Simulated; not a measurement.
in.yaml

```yaml
crystal:
  periodic: [false, false, false]
  atoms:
    - {symbol: Si, position_ang: [0.001602, -0.106967, 1.684797]}
    - {symbol: As, position_ang: [0.000768, 0.043887, -0.678175]}
    - {symbol: H, position_ang: [-1.155151, 0.617883, 2.195288]}
    - {symbol: H, position_ang: [1.149842, 0.555062, 2.225091]}
    - {symbol: H, position_ang: [-0.096433, -1.454571, -0.956256]}
basis:
  gaussian: {orbitals: 6-31G}
magnetization: {spin_polarized: false, initial_magnetization: 2}
correlation: {method: bccd_t, electrons: outside_noble_gas}
scf: {omitted_lower_state_checks: [cluster_reference]}
output: {forces: true}
```

```sh
$ dft run in.yaml --threads 1 --pin off --events-out ev --progress --plain --max-ram 2393MiB
```

Log:

```
these checks for a lower state are left out or cut short: cluster_reference
486 factors; integrals over basis functions are off by at most 3.3e-4 eV
mean field evaluation 1: about -68692.0105 eV, gradient 8.5e0 eV
mean field evaluation 2: about -68692.0929 eV, gradient 8.7e0 eV
mean field evaluation 4: about -68692.8165 eV, gradient 1.1e0 eV
mean field evaluation 8: about -68692.8228 eV, gradient 2.6e-1 eV
mean field -68692.82391572 eV, -2524.4147172343 hartree, gradient 1.8e-6 eV, S^2 2.000000; 0 other end points of the search recorded, 0 dependent functions left out
19 core orbitals not correlated: weight in the atoms' cores, before any rotation towards them, 0.999 or more for the frozen orbitals, at most 0.000 for the correlated occupied ones
reference -68692.82391572 eV, -2524.4147172343 hartree; 7, 5 occupied and 22, 24 virtual orbitals, 486 factors
second order -2.36298457 eV of doubles, -0.03853452 eV of singles
cycle   1  -2.93271889 eV  change   -5.3e-1 eV  update   6.6e-2
cycle   2  -3.17079995 eV  change   -2.4e-1 eV  update   2.8e-2
cycle   3  -3.18631546 eV  change   -1.6e-2 eV  update   9.3e-3
cycle   4  -3.18386528 eV  change    2.5e-3 eV  update   4.2e-3
cycle   5  -3.18402924 eV  change   -1.6e-4 eV  update   2.0e-3
cycle   6  -3.18349941 eV  change    5.3e-4 eV  update   6.1e-4
cycle   7  -3.18365511 eV  change   -1.6e-4 eV  update   2.4e-4
cycle   8  -3.18364097 eV  change    1.4e-5 eV  update   1.1e-4
cycle   9  -3.18355409 eV  change    8.7e-5 eV  update   4.2e-5
cycle  10  -3.18356839 eV  change   -1.4e-5 eV  update   1.7e-5
cycle  11  -3.18356758 eV  change    8.1e-7 eV  update   6.8e-6
cycle  12  -3.18356759 eV  change   -1.5e-8 eV  update   3.0e-6
cycle  13  -3.18356462 eV  change    3.0e-6 eV  update   1.4e-6
cycle  14  -3.18356504 eV  change   -4.2e-7 eV  update   5.8e-7
perturbative correction -0.05815543 eV, -0.0021371725 hartree
the calculation of the forces begins
mean field evaluation 16: about -68692.8239 eV, gradient 1.8e-6 eV
Total energy: -68696.06563619 eV, -2524.5338482642 hartree
Atom 0 at     0.001602    -0.106967     1.684797 Å, force    -0.490836    -1.210924    -0.212477 eV/Å
Atom 1 at     0.000768     0.043887    -0.678175 Å, force     0.043276     0.451083    -0.834538 eV/Å
Atom 2 at    -1.155151     0.617883     2.195288 Å, force    -1.046193     0.516480     0.487975 eV/Å
Atom 3 at     1.149842     0.555062     2.225091 Å, force     1.517078     0.726687     0.692876 eV/Å
Atom 4 at    -0.096433    -1.454571    -0.956256 Å, force    -0.023325    -0.483326    -0.133836 eV/Å
Dipole moment:     0.004232    -0.135823     0.064229 e Å
Checks for a lower state left out: cluster_reference
```

Forces (eV/Å):
```
Si  -0.491 -1.211 -0.212
As   0.043  0.451 -0.835
H   -1.046  0.516  0.488
H    1.517  0.727  0.693
H   -0.023 -0.483 -0.134
```

Ran on 1 thread of Arm Neoverse V2, shared host: 2.5 s wall, 0.14 GiB peak host memory.
